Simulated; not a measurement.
Input for the program: R-PBE/def2-TZVPPD on CH4 (SMILES C). Files ending in .json are basis or fitting sets from the Basis Set Exchange.

Input:
```yaml
crystal:
  periodic: [false, false, false]
  atoms:
    - {symbol: C, position_ang: [-0.02306616, 0.00422561, -0.17709725]}
    - {symbol: H, position_ang: [-0.03907513, 0.12355951, -1.25930005]}
    - {symbol: H, position_ang: [0.86418262, -0.56111658, 0.10647399]}
    - {symbol: H, position_ang: [0.00303375, 0.98590100, 0.29381095]}
    - {symbol: H, position_ang: [-0.92088547, -0.52784440, 0.13624174]}
basis:
  gaussian:
    orbitals: def2-TZVPPD.json
hamiltonian:
  xc: {name: PBE}
scf: {lower_state_search: off}
```

Output:

```
WARN dft: RAYON_NUM_THREADS=1 ignored (pool sized by the plan → 1); use --threads N
Functional definition: PBE
these checks for a lower state are left out or cut short: stability, starts, cluster_reference, orbital_swaps, neighbouring_geometries, increment
integrals: 0.01 GiB planned
410 factors; their error is unknown
mean field: 0.20 GiB planned
mean field evaluation 1: about -1093.6242 eV, gradient 5.8e1 eV
mean field evaluation 2: about -1085.4222 eV, gradient 7.3e1 eV
mean field evaluation 4: about -1101.1080 eV, gradient 2.4e-1 eV
mean field evaluation 8: about -1101.0897 eV, gradient 6.3e-3 eV
mean field -1101.08972861 eV, -40.4643011810 hartree, gradient 7.0e-6 eV, S^2 0.000000; 0 other end points of the search recorded, 0 dependent functions left out
reference -1101.08975969 eV, -40.4643023232 hartree; 5, 5 occupied and 100, 100 virtual orbitals, 410 factors
Total energy: -1101.08975969 eV, -40.4643023232 hartree
Checks for a lower state left out: stability, starts, cluster_reference, orbital_swaps, neighbouring_geometries, increment
```

Self-consistency was reached.

Cost: around 0.5 core-seconds (rough).
